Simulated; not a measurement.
Reaction: CH2O2 (SMILES O=CO) → CHO2 (SMILES O=[C]O, doublet) + H (doublet) (the C-H bond breaks)
Each species at its own B3LYP-D3(BJ)/def2-TZVP minimum, one conformer: O-H syn to C=O in both the acid and the radical. For the radical this cis form lies above the trans form, so the values are higher than for dissociation to the most stable radical.

Property: bond dissociation energy (enthalpy at 298 K, B3LYP-D3(BJ) rigid-rotor harmonic-oscillator terms), in kcal/mol. Radicals and triplets start from unrestricted determinants; spin-orbit coupling is neglected. CBS(X,Y): correlation extrapolated as X^-3, Hartree-Fock from the larger set (Q,5: extrapolated as (X+1)exp(-9√X)). A bracket is a step between two methods taken in the basis named. Functionals run without relativity, which enters their misses. Double hybrids freeze cores in their MP2 part. 'core' is core correlation in cc-pwCVTZ, 'X2C' scalar relativity in cc-pVTZ-DK, both at CCSD(T). Where a partner has so few electrons that a lower coupled-cluster level is exact, that level stands in.

CCSD(T)/CBS(cc-pVQZ,cc-pV5Z) + [CCSDT(Q) - CCSD(T)]/cc-pVDZ + core + X2C gives 100.1 kcal/mol.

Question: How far off this value is PBE/def2-TZVPD, in which direction, and which of these levels come nearer: r2SCAN/def2-TZVPD, B3LYP/def2-TZVPD, B2PLYP/def2-TZVPD, CCSD(T)/CBS(cc-pVQZ,cc-pV5Z) + core + X2C?

Answer: PBE gives 94.7 kcal/mol, 5.4 kcal/mol below it. Differences of the others: r2SCAN/def2-TZVPD -4.8; B3LYP/def2-TZVPD -2.8; B2PLYP/def2-TZVPD -3.0; CCSD(T)/CBS(cc-pVQZ,cc-pV5Z) + core + X2C 0.2 kcal/mol. Nearer than PBE: r2SCAN/def2-TZVPD, B3LYP/def2-TZVPD, B2PLYP/def2-TZVPD, CCSD(T)/CBS(cc-pVQZ,cc-pV5Z) + core + X2C.
